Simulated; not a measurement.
The same path of BH4N + H (7 atoms, charge 0, multiplicity 2) was run 3 times with different band settings. Lost on the way: B1–H2. Made: H2–H7.

Computed with UKS PBE0-D4/def2-SVP.

Relaxed end points:

```xyz
7
Properties=species:S:1:pos:R:3
B 0.017 0.098 -0.304
H -0.163 -0.356 0.803
N 1.280 0.014 -0.871
H 2.070 -0.412 -0.404
H 1.501 0.373 -1.791
H -0.876 0.622 -0.931
H 0.085 -0.338 3.887
```

```xyz
7
Properties=species:S:1:pos:R:3
B 0.130 -0.166 -0.527
H -0.248 -0.378 2.313
N 1.371 0.004 -1.100
H 2.146 -0.630 -0.945
H 1.605 0.778 -1.717
H -0.819 0.566 -0.683
H -0.272 -0.174 3.048
```

Common settings: movable images 5; climbing image yes; spring 5.0 eV/Å²; start path through a guess of the saddle point; force threshold 0.05 eV/Å; end points relaxed.

| run | optimiser | iteration limit | largest step |
| --- | --- | --- | --- |
| 1 | quadratic models (default) | 60 | default |
| 2 | quadratic models (default) | 6 | default |
| 3 | fire | 60 | 0.02 Å |

Question: What does each run give, and how far can it be trusted?

Answer: Run 1: converged after 26 iterations, highest image 0.343 eV above the first end. A structure lower than the last end lies on the path between it and the top, so the climb from that side starts below the end, which may itself be a saddle point or a shallow side well. A vibrational analysis at the climbing image gives one clearly imaginary mode, 601i cm⁻¹: a first-order saddle point.
Run 2: not converged after 6 iterations, highest image 0.402 eV above the first end. The band didn't meet its force threshold, so its energies are provisional: the largest band force was still 0.92 eV/Å, and over the last iterations the top moved between 0.40 and 0.97 eV.
Run 3: not converged after 60 iterations, highest image 0.362 eV above the first end. The band didn't meet its force threshold, so its energies are provisional: the largest band force was still 0.08 eV/Å, and over the last iterations the top stayed at 0.36 eV.

Time and hardware: 6 timed runs behind this (2 unconverged or failed) lasted 16 s to 6.8 min of wall time each (median 43 s), on one thread of Arm Neoverse V2. Of these: PBE0-D4/def2-SVP relaxation (2 runs, 7 atoms), 16 to 23 s each; PBE0-D4/def2-SVP vibrational analysis, 39 s; PBE0-D4/def2-SVP path search (7 atoms), 3.3 min. Launch command: `dft run input.yaml --threads 1 --pin off --max-ram 2048MiB --backend cpu --events-out ev --progress --plain --runs-dir out`. The times give a sense of scale, and aren't a controlled comparison. The hosts were shared, and the program was a development build.
